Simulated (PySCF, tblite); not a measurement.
phosphorus trifluoride and dimethyl ether

A gas-phase complex of phosphorus trifluoride and dimethyl ether; neutral, singlet. The structure comes from a short search (6 tight-binding starts) and was relaxed by PBE0-D3(BJ)/def2-SVPD; another way of binding may lie lower. No frequency run checks that it is a minimum.

Parts: 1 = phosphorus trifluoride (FP(F)F), atoms 1–4; 2 = dimethyl ether (COC), atoms 5–13.

Coordinates in Å:
```
F1     -0.664   -1.385   -0.632
P2     -1.025   -0.354    0.554
F3      0.376   -0.468    1.355
F4     -0.610    0.973   -0.278
C5     -1.643   -2.388    3.112
O6     -1.367   -2.630    1.759
C7     -0.346   -3.574    1.558
H8     -2.004   -3.303    3.611
H9     -0.746   -2.022    3.643
H10    -2.426   -1.621    3.160
H11    -0.190   -3.666    0.478
H12    -0.635   -4.554    1.973
H13     0.595   -3.244    2.032
```

```tsv
contact	kind (by geometry)	distance (Å)	angle (°)
F4–P2···O6	pnictogen bond	2.598	172
```

Interaction energies are complex less parts, with the parts frozen as they stand in it; counterpoise-corrected, in kcal/mol (PySCF).

(1) Give the interaction energy at each level run.

(2) What holds them together? Decompose the wB97M-D3(BJ)/def2-SVPD energy: frozen parts, their antisymmetrised product, then relaxation.

The orbital term holds the superposition error of 1.9 kcal/mol.

The parts were also relaxed and run alone, at the levels used for the complex: shieldings by PBE0/pcSseg-1; core levels by delta-SCF with SCAN, pcX-2 on the ionised atom and pcseg-1 elsewhere, spin-free X2C (2p3/2 is the spin-free 2p value less a third of a first-order spin-orbit splitting).

(3) What does binding change?

Results:

(1) 
```
                 level  interaction  superposition error removed
wB97M-D3(BJ)/def2-SVPD        -5.84                        -1.87
 PBE0-D3(BJ)/def2-SVPD        -5.90                        -1.92
```

(2) electrostatic -15.6, Pauli repulsion +19.2, orbital relaxation -8.7, dispersion correction -2.6 kcal/mol, which sum to the value before the counterpoise correction; the Pauli term holds the exchange-correlation of the frozen density too. Of the attraction, 58 % is electrostatic, 32 % is orbital relaxation, 10 % is dispersion correction.

(3) 
```csv
property,alone,in the complex,change
F4–P2 bond (Å),1.608,1.620,+0.013
shielding of P2 (ppm),169.2,185.3,+16.2
shielding of O6 (ppm),333.9,317.5,-16.4
shielding of F4 (ppm),197.0,198.0,+0.9
F1 1s core level (eV),693.80,692.96,-0.84
P2 2p3/2 core level (eV),141.84,140.76,-1.08
O6 1s core level (eV),538.54,538.99,+0.45
```

Cost: 5 timed runs behind this (inputs of 13 atoms) took 20 to 72 s of wall time each (median 30 s), on one thread of Arm Neoverse V1. For example: PBE0/pcSseg-1 NMR shielding in PySCF, 21 s. The hosts were shared with other jobs.
